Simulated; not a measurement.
Compare A (`C=C=CCC`) with its isomer B (`CC#CCC`).

Program: an electronic-structure code. Geometries: PBE0-D4/def2-TZVP. ΔE: electronic, gas phase. CBS: MP2 limit from def2 TZ/QZ plus the TZ coupled-cluster correction, frozen cores. Functionals use def2-TZVPP. B3LYP here is the variant with VWN-RPA as its local correlation; programs differ in this. Each species was taken in one conformer, which may not be the lowest.

A:

```xyz
13

C    -0.795    0.961    2.454
C    -0.784    0.577    1.212
C    -0.767    0.184   -0.029
C     0.155   -0.862   -0.585
C     1.063   -0.310   -1.676
H    -0.168    1.778    2.798
H    -1.435    0.480    3.188
H    -1.458    0.656   -0.726
H     0.751   -1.285    0.227
H    -0.447   -1.681   -0.995
H     0.479    0.116   -2.497
H     1.707    0.480   -1.283
H     1.699   -1.095   -2.090
```

B:

```xyz
13

C    -2.397    1.271    0.376
C    -1.128    0.700   -0.035
C    -0.076    0.230   -0.381
C     1.198   -0.353   -0.772
C     1.803   -1.243    0.311
H    -2.330    2.359    0.464
H    -2.710    0.876    1.345
H    -3.184    1.043   -0.348
H     1.060   -0.931   -1.692
H     1.898    0.452   -1.023
H     1.977   -0.675    1.226
H     1.132   -2.070    0.552
H     2.756   -1.659   -0.023
```

Q: Which is lower in electronic energy at CCSD(T)/CBS, and by how much? (An estimate is asked.)

A: The calculation gave: B, by 15.3 kJ/mol.

Q: Give E(B) − E(A) in kJ/mol with B3LYP-D4, CCSD/def2-TZVPP, BLYP-D4, PBE0-D4, B2PLYP, PBE-D4, CCSD(T)/def2-SVP. (An estimate is asked.)

A: the program gave: B3LYP-D4 -5.5, CCSD/def2-TZVPP -16.5, BLYP-D4 -0.5, PBE0-D4 -7.9, B2PLYP -16.1, PBE-D4 -2.1, CCSD(T)/def2-SVP -15.5. None reverses the order clearly.

Q: Does the order hold for the free energy at 298.15 K (harmonic terms from PBE0-D4)? (An estimate is asked.)

A: The calculation gave: Yes: G(B) − G(A) = -18.8 kJ/mol, for one conformer each. Modes under 60 cm⁻¹, often nearly free rotors, make the harmonic entropy too high.

Largest T1 diagnostic: 0.011.

Leaving LDA and LC-ωPBE aside and taking each functional with its dispersion term where it has one, the values, not all of them listed here, spread over 19.5 kJ/mol, from PBE-QIDH to revPBE-D4. From PBE to PBE0 (25 % exact exchange), in def2-TZVPP and without D4, E(B) − E(A) moves by −5.6 kJ/mol.

Wall-clock times of runs on species here (13 atoms): revPBE-D4/def2-TZVPP single point (2 runs), 1.4 to 1.9 s each; LC-wPBE/def2-TZVPP single point (2 runs), 2.1 to 2.2 s each; PBE0-D4/def2-TZVPP single point (2 runs), 2.1 to 2.6 s each; B3LYP-D4/def2-TZVPP single point (2 runs), 3.5 to 4.1 s each; PBE0-D4/def2-TZVP relaxation (2 runs), 17 to 32 s each; PBE0-D4/def2-TZVP vibrational analysis (2 runs), 2.4 to 2.7 min each. They ran on 4 threads of Arm Neoverse V2 or Intel Xeon Platinum 8488C. The hosts were shared with other jobs. The program was a development build.
